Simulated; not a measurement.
What a trial cell of Nb3Ru relaxes into

Computed with an electronic-structure code, DFT PBE, scalar-relativistic, plane waves, PAW. Cutoff 420 eV, Γ-centred k mesh, Gaussian smearing, no spin polarisation in the final step.

The start puts Nb3Ru on the Na3As structure type (P6_3/mmc, No. 194), with Ru in place of As, Nb in place of Na, at a guessed volume.

```
CELL_PARAMETERS angstrom
4.58044 0.00000 0.00000
-2.29022 3.96677 0.00000
0.00000 0.00000 8.00213
ATOMIC_POSITIONS crystal
Nb 0.00000 0.00000 0.25000
Nb 0.00000 0.00000 0.75000
Nb 0.33333 0.66667 0.58330
Nb 0.66667 0.33333 0.08330
Nb 0.33333 0.66667 0.91670
Nb 0.66667 0.33333 0.41670
Ru 0.33333 0.66667 0.25000
Ru 0.66667 0.33333 0.75000
```

Cell and atoms relax at zero pressure; the relaxation can't lower the symmetry of the start. After a coarse first stage the cell is made exact in the group found at 0.06 Å.

The zero of energy is the elements' standard structures at the same level; no fitted shifts are applied.

Problem. Which crystal results?

Solution. It keeps P6_3/mmc (No. 194). The result has the Na3As structure. Conventional cell: a = 4.593 Å, c = 7.901 Å. Around Nb on Wyckoff site b (2 atoms of the primitive cell) lie 3 Ru at 2.65 Å and 6 Nb at 3.03 Å; Nb on Wyckoff site f (4 atoms of the primitive cell) is coordinated by 1 Ru at 2.48 Å, 7 Nb at 2.84–3.03 Å and 3 Ru at 3.03 Å; Ru has 2 Nb at 2.48 Å, 3 Nb at 2.65 Å and 6 Nb at 3.03 Å.

Space group P6_3/mmc (No. 194). a = 4.593 Å, b = 4.593 Å, c = 7.901 Å, α = 90.00°, β = 90.00°, γ = 120.00°
```tsv
atom	site	symmetry	x	y	z
Nb	2b	-6m2	0.0000	0.0000	0.2500
Nb	4f	3m.	0.3333	0.6667	0.5643
Ru	2c	-6m2	0.3333	0.6667	0.2500
```

Problem. What are its volume, energy, density and gap?

Solution. The volume per atom is 18.05 Å³. The density is 8.74 g/cm³. The energy over the elements is 0.09 eV/atom and the gap on the 12×12×6 mesh is 0 eV (a metal).

The final run used a 12×12×6 mesh on its 8-atom cell and 0.10 eV smearing. For metals, differences of a few meV/atom aren't resolved. A structure relaxed within its symmetry needn't be a true minimum.

Cost: 3 runs of about 13 core-minutes in all, on Arm Neoverse N1 (shared hosts).